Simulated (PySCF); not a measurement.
An unknown shows these calculated signals:

$^{1}$H NMR (500 MHz, computed): δ 3.85 (s, 3H), 2.34 (q, 2H), 1.12 (t, 3H).

$^{13}$C{$^{1}$H} NMR (computed): δ 181.2 (C), 53.6 (CH3), 30.3 (CH2), 10.6 (CH3).

Method: geometry from GFN2-xTB, NMR shieldings at PBE0/pcSseg-1/GIAO, in PySCF 2.14 (equivalent nuclei averaged, no solvent model, one conformer, relativity neglected).

Scale: $^{1}$H (σref 31.72) and $^{13}$C (σref 186.93) vs TMS (reference shieldings calculated alike).

Task: Which of these does the molecule contain: an ester, an aldehyde, a methoxy group, a C≡C triple bond, a Si–H bond, a CH3CH2 unit?

Result: 
- An ester: yes (δC 181.2).
- An aldehyde: no.
- A methoxy group: yes (δC 53.6; δH 3.85 (s)).
- A C≡C triple bond: no.
- A Si–H bond: no.
- A CH3CH2 unit: yes (δC 10.6, 30.3; δH 1.12 (t), 2.34 (q)).

The data belong to methyl propanoate (CCC(=O)OC, C4H8O2); they needn't prove each group on their own.

Carbon signals by region: 1 in the far downfield region (above 160 ppm), 1 at 50–100 ppm, 2 below 50 ppm. Above 160 ppm: 181.2, ester carbonyl carbon.

Shifts are as computed. Against solution values, carbons near 30 ppm lie about +3 ppm off and those near 130 ppm about +5 ppm. Of 246 compounds with measured shifts, 49 miss one by over three times the rms of a fit or turn the order of signals round; such compounds aren't used in these exercises. Multiplicities follow the n + 1 count of equivalent neighbours, as no J values were calculated; m marks all less simple cases, F and P coupling included.

Timing: the PBE0/pcSseg-1 NMR shielding run behind this (14 atoms in its input) took 11 s (wall time) on one thread (processor not recorded).
